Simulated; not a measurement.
Two isomers of C3H6N2O: A = `CNC1(O)C=N1`, B = `CN=C(O)C=N`.

Gas-phase electronic energies from the program, PBE0-D4/def2-TZVP geometries. CCSD(T)/CBS is the MP2 limit (def2-TZVPP, def2-QZVPP) plus CCSD(T) − MP2 in def2-TZVPP, frozen cores. DFT in def2-TZVPP. B3LYP here is the variant with VWN-RPA as its local correlation; programs differ in this. Each species was taken in one conformer, which may not be the lowest.

Question: Which isomer does CCSD(T)/CBS put lower? Give the gap. (An estimate is asked.)

Answer: The calculation gave: B, by 138.0 kJ/mol.

Question: Give E(B) − E(A) in kJ/mol with HF/def2-TZVPP, B3LYP, CCSD(T)/def2-TZVPP, PBE-D4, r2SCAN-D4, PBE0-D4, MP2/def2-TZVPP. (Best estimate.)

Answer: The calculation gave: HF/def2-TZVPP -152.5, B3LYP -154.0, CCSD(T)/def2-TZVPP -141.2, PBE-D4 -140.8, r2SCAN-D4 -143.9, PBE0-D4 -133.7, MP2/def2-TZVPP -131.4. None reverses the order clearly.

Largest T1 diagnostic: 0.013.

From PBE to PBE0 (25 % exact exchange), in def2-TZVPP and without D4, E(B) − E(A) moves by +7.2 kJ/mol. In def2-TZVPP, CCSD(T) changes the Hartree–Fock value by +11.3 kJ/mol (the triples alone add −1.6 kJ/mol) and MP2 changes it by +21.1 kJ/mol.

Wall-clock times of runs on species here (12 atoms): PBE-D4/def2-TZVPP single point (2 runs), 2.6 to 3.1 s each; r2SCAN-D4/def2-TZVPP single point (2 runs), 4.7 to 5.5 s each; PBE0-D4/def2-TZVP relaxation (2 runs), 24 to 41 s each; CCSD(T)/def2-TZVPP single point (2 runs), 4.6 to 5 min each. They ran on 4 threads of Arm Neoverse V1. The hosts were shared, and the program was a development build.
